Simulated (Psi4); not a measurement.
# C3H4O (SMILES CC=C=O): wB97M-V/cc-pVDZ

What is the vertical ionisation energy of C3H4O at wB97M-V/cc-pVDZ? 

Program for the calculation: Psi4 1.11.

## (1) The molecule

The species is C3H4O (8 atoms), meant as a singlet with charge 0. As SMILES, `CC=C=O`. The coordinates come from a PBE0-D4/def2-TZVP relaxation.

Bond lengths: C1–C2 1.502 Å, C2–C3 1.308 Å, C3–O4 1.160 Å, C1–H5 1.093 Å, C1–H6 1.093 Å, C1–H7 1.090 Å, C2–H8 1.084 Å. Angles: C1–C2–C3 123.5°, C2–C3–O4 179.9°, C1–C2–H8 121.0°, C3–C2–H8 115.6°, C2–C1–H5 111.1°, C2–C1–H6 111.1°, C2–C1–H7 111.3°, H5–C1–H6 107.9°, H5–C1–H7 107.7°, H6–C1–H7 107.7°.

## (2) A single-point energy at wB97M-V/cc-pVDZ

File c3h4o.xyz:

```xyz
8
C3H4O
C     -0.527260     0.797080    -0.183660
C     -0.086970    -0.563690     0.274760
C      1.122630    -1.027770     0.097370
O      2.196540    -1.437400    -0.061070
H     -1.351730     0.723880    -0.897750
H     -0.866500     1.405090     0.659100
H      0.287360     1.332930    -0.671970
H     -0.774070    -1.230150     0.783200
```

File run.py:

```python
import psi4

psi4.set_memory(2200000000)
psi4.set_num_threads(1)
psi4.set_output_file('run.log', False)

with open('c3h4o.xyz') as f:
    atoms = ''.join(f.readlines()[2:])
geom = psi4.geometry('0 1\n' + atoms + 'symmetry c1\nno_reorient\nno_com')

psi4.set_options({
    'puream': True,
    'e_convergence': 1e-09,
    'd_convergence': 1e-08,
    'scf_type': 'pk',
    'dft_radial_points': 99,
    'dft_spherical_points': 590,
})

energy_value = psi4.energy('wb97m-v/cc-pVDZ')
print(f'total energy {energy_value:.8f} hartree = {energy_value * 27.211386:.5f} eV')
```

Started as:

```sh
python run.py
```

run.log:

```text
[...]
  Running in c1 symmetry.
[...]
  Nuclear repulsion =  102.657274662979461
[...]
  Multiplicity = 1
[...]
  Nalpha       = 15
  Nbeta        = 15
[...]
    Number of basis functions: 76
[...]
   @RKS iter   1:  -191.70003650805933   -5.78827e-01   7.10889e-03 DIIS/ADIIS
[...]
   @RKS iter  12:  -191.84469127157539   -4.46221e-12   5.24997e-09 DIIS
[...]
    Orbital Energies [Eh]
    ---------------------
    Doubly Occupied:
       1A    -19.404943     2A    -10.474789     3A    -10.369318
       4A    -10.361874     5A     -1.241338     6A     -0.922761
       7A     -0.801188     8A     -0.638064     9A     -0.600521
      10A     -0.560082    11A     -0.559515    12A     -0.513220
      13A     -0.496737    14A     -0.475158    15A     -0.315055
[...]
  @RKS Final Energy:  -191.84469127157539
   => Energetics <=
    Nuclear Repulsion Energy =            102.6572746629794608
    One-Electron Energy =                -461.9438415748903140
    Two-Electron Energy =                 185.9072480056131553
    DFT Exchange-Correlation Energy =     -18.5860250709713206
    Empirical Dispersion Energy =           0.0000000000000000
    VV10 Nonlocal Energy =                  0.1206527056936543
    Total Energy =                       -191.8446912715753854
[...]
 Multipole Moments:
 ------------------------------------------------------------------------------------
     Multipole            Electronic (a.u.)      Nuclear  (a.u.)        Total (a.u.)
 ------------------------------------------------------------------------------------
 L = 1.  Multiply by 2.5417464519 to convert [e a0] to [Debye]
 Dipole X            :        -34.4030650           33.8596970           -0.5433680
 Dipole Y            :         26.7893196          -26.5199062            0.2694134
 Dipole Z            :         -0.9201184            0.9729066            0.0527882
 Magnitude           :                                                    0.6087849
[...]
```

On the terminal:

```text
total energy -191.84469127 hartree = -5220.35995 eV
```

It took 98 s on 1 thread of Intel Xeon 6975P-C (Granite Rapids), shared host; peak memory 1.4 GiB.

## (3) The doublet cation, same level

c3h4o.xyz is that of step 2.

File c3h4o.py:

```python
import psi4

psi4.set_memory('2200 MB')
psi4.set_num_threads(1)
psi4.set_output_file('psi4.out', False)

with open('c3h4o.xyz') as f:
    atoms = ''.join(f.readlines()[2:])
molecule = psi4.geometry('1 2\n' + atoms + 'symmetry c1')

psi4.set_options({
    'basis': 'cc-pVDZ',
    'reference': 'uks',
    'puream': True,
    'e_convergence': 1e-09,
    'd_convergence': 1e-08,
    'scf_type': 'pk',
    'dft_radial_points': 99,
    'dft_spherical_points': 590,
    'maxiter': 100,
})

result = psi4.energy("wb97m-v", molecule=molecule)
print(f'total energy {result:.8f} hartree = {result * 27.211386:.5f} eV')
for k, v in sorted(psi4.core.scalar_variables().items()):
    print(f'{k:45s} {v:18.10f}')
```

Started as:

```sh
python c3h4o.py
```

psi4.out:

```text
[...]
  Running in c1 symmetry.
[...]
  Nuclear repulsion =  102.657274662979447
[...]
  Multiplicity = 2
[...]
  Nalpha       = 15
  Nbeta        = 14
[...]
    Number of basis functions: 76
[...]
   @UKS iter   1:  -191.43647599057803   -3.15267e-01   5.28934e-03 ADIIS/DIIS
[...]
   @UKS iter  15:  -191.51816201673597   -1.50635e-12   6.18122e-09 DIIS
[...]
   @S^2 Observed:                7.581996533E-01
[...]
    Orbital Energies [Eh]
    ---------------------
    Alpha Occupied:
       1A    -19.728174     2A    -10.781616     3A    -10.698095
       4A    -10.601854     5A     -1.544136     6A     -1.233870
       7A     -1.063571     8A     -0.924692     9A     -0.890458
      10A     -0.863598    11A     -0.839186    12A     -0.765259
      13A     -0.760713    14A     -0.716374    15A     -0.627107
    Alpha Virtual:
      16A     -0.214495    17A     -0.133050    18A     -0.064545
      19A     -0.027506    20A     -0.013128    21A      0.019475
      22A      0.064038    23A      0.101783    24A      0.152022
      25A      0.263093    26A      0.303781    27A      0.319424
[...]
  @UKS Final Energy:  -191.51816201673597
   => Energetics <=
    Nuclear Repulsion Energy =            102.6572746629794466
    One-Electron Energy =                -453.5887731774338363
    Two-Electron Energy =                 177.6936047470209701
    DFT Exchange-Correlation Energy =     -18.3982287043659980
    Empirical Dispersion Energy =           0.0000000000000000
    VV10 Nonlocal Energy =                  0.1179604550634820
    Total Energy =                       -191.5181620167359711
[...]
 Multipole Moments:
 ------------------------------------------------------------------------------------
     Multipole            Electronic (a.u.)      Nuclear  (a.u.)        Total (a.u.)
 ------------------------------------------------------------------------------------
 L = 1.  Multiply by 2.5417464519 to convert [e a0] to [Debye]
 Dipole X            :          4.0678519           -5.1059281           -1.0380762
 Dipole Y            :         -3.8244199            4.1141787            0.2897588
 Dipole Z            :          0.3966082           -0.1972446            0.1993636
 Magnitude           :                                                    1.0960421
[...]
```

The script printed:

```text
total energy -191.51816202 hartree = -5211.47463 eV
CURRENT ENERGY                                   -191.5181620167
CURRENT REFERENCE ENERGY                         -191.5181620167
DD SOLVATION ENERGY                                 0.0000000000
DFT FUNCTIONAL TOTAL ENERGY                      -191.5181620167
DFT TOTAL ENERGY                                 -191.5181620167
DFT VV10 ENERGY                                     0.1179604551
DFT XC ENERGY                                     -18.3982287044
GRID ELECTRONS ALPHA                               15.0000004051
GRID ELECTRONS BETA                                14.0000004938
GRID ELECTRONS TOTAL                               29.0000008989
NUCLEAR REPULSION ENERGY                          102.6572746630
ONE-ELECTRON ENERGY                              -453.5887731774
PCM POLARIZATION ENERGY                             0.0000000000
PE ENERGY                                           0.0000000000
SCF ITERATION ENERGY                             -191.5181620167
SCF ITERATIONS                                     15.0000000000
SCF TOTAL ENERGY                                 -191.5181620167
TWO-ELECTRON ENERGY                               177.6936047470
XC GRID RADIAL POINTS                              99.0000000000
XC GRID SPHERICAL POINTS                          590.0000000000
XC GRID TOTAL POINTS                           441795.0000000000
```

It took 2.4 min on 1 thread of Intel Xeon 6975P-C (Granite Rapids), shared host; peak memory 1.4 GiB.

## (4) Summary of results

Level: wB97M-V/cc-pVDZ.

```
                                          quantity          value
                       singlet C3H4O: total energy  -191.84469 Eh
                      singlet C3H4O: dipole moment         1.55 D
                        singlet C3H4O: HOMO energy       -8.57 eV
                        singlet C3H4O: LUMO energy        1.77 eV
                      singlet C3H4O: HOMO–LUMO gap       10.35 eV
                      doublet cation: total energy  -191.51816 Eh
doublet cation: HOMO energy (highest over α and β)      -17.06 eV
 doublet cation: LUMO energy (lowest over α and β)       -9.16 eV
                              doublet cation: ⟨S²⟩          0.758
vertical ionisation energy (to the doublet cation)       8.885 eV
```

In words: The vertical ionisation energy comes to 8.89 eV (205 kcal/mol). −ε(HOMO) before ionisation, 8.57 eV, is 0.31 eV below this ionisation energy.
